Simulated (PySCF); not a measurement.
Gas-phase reaction: 4 CH₄ + C₄H₈ (1-butene) = 4 C₂H₆

Method: PySCF energies (xtb for GFN2) plus ideal-gas RRHO corrections (1 bar). The comparison is the NASA 1993 polynomial table, which mixes measured and estimated data. † marks an energy on the PBE0/def2-TZVP geometry and frequencies; other levels use their own. All species are closed-shell singlets. B3LYP is the form with VWN-RPA correlation.

Levels: a) PBE/def2-SVP; b) B3LYP/def2-TZVP†; c) GFN2-xTB.

Problem. Order the levels by the distance of their ΔH°(298 K) from the table for this reaction, closest first.

Solution. b (+1 kJ), a (-27 kJ), c (-49 kJ)

The table gives -36 kJ. The order holds for this reaction alone, and for the 1993 entries, some of which have been revised since.
